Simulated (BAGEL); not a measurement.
# C3H3NS (SMILES N#CCC=S) at HF/3-21G (density fitting with qzvpp-jkfit)

What is the energy change on altering one bond length of C3H3NS at HF/3-21G (density fitting with qzvpp-jkfit)? 

Program for the calculation: BAGEL 1.2.2.

## (1) The molecule

C3H3NS: 8 atoms, total charge 0, spin state singlet. As SMILES, `N#CCC=S`. The shape is that of a GFN2-xTB optimisation. This is one conformer, not always the lowest.

Bond lengths: N1–C2 1.142 Å, C2–C3 1.441 Å, C3–C4 1.497 Å, C4–S5 1.612 Å, C3–H6 1.097 Å, C3–H7 1.096 Å, C4–H8 1.086 Å. Angles: N1–C2–C3 178.8°, C2–C3–C4 112.4°, C3–C4–S5 123.1°, C2–C3–H6 109.1°, C2–C3–H7 109.3°, C4–C3–H6 109.5°, C4–C3–H7 109.7°, C3–C4–H8 116.8°, S5–C4–H8 120.1°, H6–C3–H7 106.6°.

## (2) The energy at HF/3-21G (density fitting with qzvpp-jkfit)

Input file input.json:

```json
{ "bagel" : [

{
  "title" : "molecule",
  "basis" : "3-21g",
  "df_basis" : "qzvpp-jkfit",
  "angstrom" : true,
  "geometry" : [
    { "atom" : "N", "xyz" : [   -0.160460,   -1.990440,    1.575260 ] },
    { "atom" : "C", "xyz" : [    0.066690,   -1.006100,    1.042270 ] },
    { "atom" : "C", "xyz" : [    0.335160,    0.227250,    0.346470 ] },
    { "atom" : "C", "xyz" : [   -0.396660,    0.318820,   -0.956120 ] },
    { "atom" : "S", "xyz" : [   -0.319960,    1.608440,   -1.920380 ] },
    { "atom" : "H", "xyz" : [    1.413980,    0.309940,    0.167290 ] },
    { "atom" : "H", "xyz" : [    0.057540,    1.072220,    0.987230 ] },
    { "atom" : "H", "xyz" : [   -0.996300,   -0.540140,   -1.242010 ] }
  ]
},
{ "title" : "hf" },
{ "title" : "print", "file" : "orbitals.molden", "orbitals" : true }

]}
```

Command:

```
$ BAGEL_NUM_THREADS=1 BAGEL input.json > input.out
```

Log:

```text
* using 1 threads per process

  ===============================================================
  ===============================================================

  *** Geometry ***

  { "atom" : "N", "xyz" : [     -0.303225,     -3.761386,      2.976810 ] },
  { "atom" : "C", "xyz" : [      0.126026,     -1.901253,      1.969605 ] },
  { "atom" : "C", "xyz" : [      0.633361,      0.429440,      0.654733 ] },
  { "atom" : "C", "xyz" : [     -0.749579,      0.602482,     -1.806805 ] },
  { "atom" : "S", "xyz" : [     -0.604637,      3.039511,     -3.628992 ] },
  { "atom" : "H", "xyz" : [      2.672035,      0.585702,      0.316132 ] },
  { "atom" : "H", "xyz" : [      0.108735,      2.026202,      1.865594 ] },
  { "atom" : "H", "xyz" : [     -1.882734,     -1.020717,     -2.347059 ] },

  Number of auxiliary basis functions:      484

  Since a DF basis is specified, we compute 2- and 3-index integrals:
    o Being stored without compression. Storage requirement is 0.012 GB

  Number of basis functions:       55
  Number of electrons      :       44

    * METHOD: MOLECULE                             0.29

  *** RHF ***

  === Nuclear Repulsion ===
   173.8167327279

      * DIIS with orbital gradients will be used.

  === RHF iteration (3-21g) ===
      0       -564.20217777          0.02411365           0.06
      1       -564.26024560          0.02305221           0.06
      2       -564.37115137          0.00213264           0.06
      3       -564.37356493          0.00050940           0.06
      4       -564.37371373          0.00015661           0.06
      5       -564.37372856          0.00005390           0.06
      6       -564.37372964          0.00002681           0.06
      7       -564.37372996          0.00000663           0.06
      8       -564.37373000          0.00000403           0.06
      9       -564.37373001          0.00000172           0.06
     10       -564.37373002          0.00000068           0.06
     11       -564.37373002          0.00000023           0.06
     12       -564.37373002          0.00000012           0.06
     13       -564.37373002          0.00000007           0.06
     14       -564.37373002          0.00000004           0.06
     15       -564.37373002          0.00000003           0.06
     16       -564.37373002          0.00000001           0.06
    * SCF iteration converged.

    * Permanent dipole moment:
           (   -0.309147,    -0.511826,     0.026788) a.u.

    * METHOD: HF                                   1.17

    * METHOD: PRINT                                0.01

  ===============================================================
```

It took 1.6 s on 1 thread of Arm Neoverse N1, shared host; peak memory 0.087 GiB.

## (3) The distorted shape

Input file input.json:

```json
{ "bagel": [

{
  "title": "molecule",
  "basis": "3-21g",
  "df_basis": "qzvpp-jkfit",
  "angstrom": "true",
  "geometry": [
    { "atom": "N", "xyz": [      -0.228595,      -2.285700,       1.735134 ] },
    { "atom": "C", "xyz": [       0.066690,      -1.006100,       1.042270 ] },
    { "atom": "C", "xyz": [       0.335160,       0.227250,       0.346470 ] },
    { "atom": "C", "xyz": [      -0.396660,       0.318820,      -0.956120 ] },
    { "atom": "S", "xyz": [      -0.319960,       1.608440,      -1.920380 ] },
    { "atom": "H", "xyz": [       1.413980,       0.309940,       0.167290 ] },
    { "atom": "H", "xyz": [       0.057540,       1.072220,       0.987230 ] },
    { "atom": "H", "xyz": [      -0.996300,      -0.540140,      -1.242010 ] }
  ]
},

{ "title": "hf" },

{ "title": "print", "file": "orbitals.molden", "orbitals": "true" }

]}
```

Command:

```
$ BAGEL_NUM_THREADS=1 BAGEL input.json > input.out
```

Log:

```text
* using 1 threads per process

  ===============================================================
  ===============================================================

  *** Geometry ***

  { "atom" : "N", "xyz" : [     -0.431982,     -4.319347,      3.278928 ] },
  { "atom" : "C", "xyz" : [      0.126026,     -1.901253,      1.969605 ] },
  { "atom" : "C", "xyz" : [      0.633361,      0.429440,      0.654733 ] },
  { "atom" : "C", "xyz" : [     -0.749579,      0.602482,     -1.806805 ] },
  { "atom" : "S", "xyz" : [     -0.604637,      3.039511,     -3.628992 ] },
  { "atom" : "H", "xyz" : [      2.672035,      0.585702,      0.316132 ] },
  { "atom" : "H", "xyz" : [      0.108735,      2.026202,      1.865594 ] },
  { "atom" : "H", "xyz" : [     -1.882734,     -1.020717,     -2.347059 ] },

  Number of auxiliary basis functions:      484

  Since a DF basis is specified, we compute 2- and 3-index integrals:
    o Being stored without compression. Storage requirement is 0.012 GB

  Number of basis functions:       55
  Number of electrons      :       44

    * METHOD: MOLECULE                             0.29

  *** RHF ***

  === Nuclear Repulsion ===
   166.7581236646

      * DIIS with orbital gradients will be used.

  === RHF iteration (3-21g) ===
      0       -563.95838316          0.03050095           0.06
      1       -563.66981488          0.04970879           0.06
      2       -564.20406249          0.00284503           0.06
      3       -564.20743344          0.00141592           0.06
      4       -564.20817564          0.00046681           0.06
      5       -564.20831992          0.00026321           0.06
      6       -564.20836568          0.00013907           0.06
      7       -564.20839104          0.00006909           0.06
      8       -564.20839852          0.00005905           0.06
      9       -564.20840970          0.00004555           0.06
     10       -564.20842229          0.00002074           0.06
     11       -564.20842445          0.00001039           0.06
     12       -564.20842462          0.00000337           0.06
     13       -564.20842463          0.00000328           0.06
     14       -564.20842463          0.00000124           0.06
     15       -564.20842463          0.00000061           0.06
     16       -564.20842464          0.00000023           0.06
     17       -564.20842464          0.00000015           0.06
     18       -564.20842464          0.00000010           0.06
     19       -564.20842464          0.00000008           0.06
     20       -564.20842464          0.00000006           0.06
     21       -564.20842464          0.00000005           0.06
     22       -564.20842464          0.00000002           0.06
     23       -564.20842464          0.00000001           0.06
    * SCF iteration converged.

    * Permanent dipole moment:
           (   -0.332618,    -0.676642,     0.139711) a.u.

    * METHOD: HF                                   1.59

    * METHOD: PRINT                                0.01

  ===============================================================
```

It took 2.1 s on 1 thread of Arm Neoverse N1, shared host; peak memory 0.087 GiB.

## (4) Results

At HF/3-21G (density fitting with qzvpp-jkfit):

| quantity | value |
| --- | --- |
| first shape: total energy | -564.37373 Eh |
| first shape: dipole moment | 1.52 D |
| first shape: HOMO energy | -10.05 eV |
| first shape: LUMO energy | 0.92 eV |
| first shape: HOMO–LUMO gap | 10.98 eV |
| distorted shape: total energy | -564.20842 Eh |
| distorted shape: dipole moment | 1.95 D |
| distorted shape: HOMO energy | -10.11 eV |
| distorted shape: LUMO energy | 0.81 eV |
| distorted shape: HOMO–LUMO gap | 10.92 eV |
| energy change with the N1–C2 bond stretched from 1.142 to 1.485 Å | 4.498 eV |

With the N1–C2 bond stretched from 1.142 to 1.485 Å the energy rises by 4.50 eV (104 kcal/mol). The first shape isn't relaxed at this level, so the change isn't measured from a minimum.
